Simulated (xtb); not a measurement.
C₂H₅O₂, charge +1, quintet, at a GFN2-xTB geometry of the parent state (a higher spin typed on purpose: for a closed-shell molecule this is an excited state); GFN1-xTB (xtb).

The xtb input:
```
$ xtb mol.xyz --gfn 1 --chrg 1 --uhf 4 --json

# file mol.xyz
9

C     -1.03042963    -0.20472600    -0.02112033
O     -0.73312942    -1.29679953    -0.24874157
O      0.04062159     0.83539826     0.07348090
H     -1.98763608     0.30559936     0.10443989
C      1.42550223     0.37698170     0.08288634
H      2.05413765     1.22422046    -0.18596967
H      1.70287093    -0.01912909     1.05973032
H      1.52164729    -0.40426881    -0.67126979
H     -0.12139264     1.55125391     0.72455841
```

What the program printed (banner, timings and long lists left out):

```
   ID    Z sym.   atoms
    1    6 C      1, 5
    2    8 O      2, 3
    3    1 H      4, 6-9

           -------------------------------------------------
          |                Calculation Setup                |
           -------------------------------------------------

           -------------------------------------------------
          |                 G F N 1 - x T B                 |
           -------------------------------------------------

          ...................................................
          :                      SETUP                      :
          :.................................................:
          :  # basis functions                  26          :
          :  # atomic orbitals                  26          :
          :  # shells                           18          :
          :  # electrons                        24          :
          :  # halogen bonds                     0          :
          :  max. iterations                   250          :
          :  Hamiltonian                  GFN1-xTB          :
          :  restarted?                      false          :
          :  GBSA solvation                  false          :
          :  PC potential                    false          :
          :  electronic temp.          300.0000000     K    :
          :  accuracy                    1.0000000          :
          :  -> integral cutoff          0.2500000E+02      :
          :  -> integral neglect         0.1000000E-07      :
          :  -> SCF convergence          0.1000000E-05 Eh   :
          :  -> wf. convergence          0.2000000E-04 e    :
          :  Broyden damping             0.4000000          :
          :  net charge                          1          :
          :  unpaired electrons                  4          :
          ...................................................

 iter      E             dE          RMSdq      gap      omega  full diag
   1    -15.2536640 -0.152537E+02  0.638E+00    0.39       0.0  T
   2    -15.2090894  0.445746E-01  0.448E+00    0.81       1.0  T
   3    -15.1783776  0.307118E-01  0.330E+00    1.67       1.0  T
   4    -15.3149323 -0.136555E+00  0.140E+00    0.56       1.0  T
   5    -15.3206338 -0.570149E-02  0.695E-01    0.42       1.0  T
   6    -15.3061184  0.145153E-01  0.974E-01    0.31       1.0  T
   7    -15.3259708 -0.198523E-01  0.148E-01    0.29       1.0  T
   8    -15.3258805  0.902587E-04  0.153E-01    0.27       1.0  T
[...]
         :: total energy             -15.177467785204 Eh    ::
[...]
        24                          0.0756169               2.0576
        25                          0.1596906               4.3454
        26                          0.6812427              18.5376
      -------------------------------------------------------------
                  HL-Gap            0.0101242 Eh            0.2755 eV
             Fermi-level           -0.5817706 Eh          -15.8308 eV

  Mulliken/CM5 charges         n(s)   n(p)   n(d)
     1C     0.38605  0.39294   0.872  2.742  0.000
     2O    -0.25720 -0.31685   1.722  4.535  0.000
     3O    -0.25932 -0.49686   1.722  4.537  0.000
     4H     0.22391  0.29249   0.776  0.000  0.000
     5C     0.28325  0.15568   1.152  2.565  0.000
     6H     0.09871  0.15776   0.901  0.000  0.000
     7H     0.15311  0.21197   0.847  0.000  0.000
     8H     0.08684  0.15043   0.913  0.000  0.000
     9H     0.28465  0.45244   0.715  0.000  0.000

Wiberg/Mayer (AO) data.
largest (>0.10) Wiberg bond orders for each atom

 ---------------------------------------------------------------------------
     #   Z sym  total        # sym  WBO       # sym  WBO       # sym  WBO
 ---------------------------------------------------------------------------
     1   6 C    3.181 --     2 O    1.731     3 O    0.696     4 H    0.669
     2   8 O    2.019 --     1 C    1.731     4 H    0.157
     3   8 O    2.527 --     5 C    0.912     9 H    0.706     1 C    0.696
     4   1 H    0.975 --     1 C    0.669     2 O    0.157
     5   6 C    3.505 --     3 O    0.912     6 H    0.869     8 H    0.863
                             7 H    0.701
     6   1 H    1.125 --     5 C    0.869
     7   1 H    1.092 --     5 C    0.701     8 H    0.104
     8   1 H    1.171 --     5 C    0.863     7 H    0.104
     9   1 H    1.055 --     3 O    0.706
 ---------------------------------------------------------------------------

Topologies differ in total number of bonds
Writing topology from bond orders to xtbtopo.mol

 dipole moment from electron density (au)
     X       Y       Z
   0.3444   1.8925   0.8814  total (Debye):    5.378

           -------------------------------------------------
          | TOTAL ENERGY              -15.177467785204 Eh   |
          | GRADIENT NORM               0.288963186438 Eh/α |
          | HOMO-LUMO GAP               0.275493716341 eV   |
           -------------------------------------------------

normal termination of xtb
```
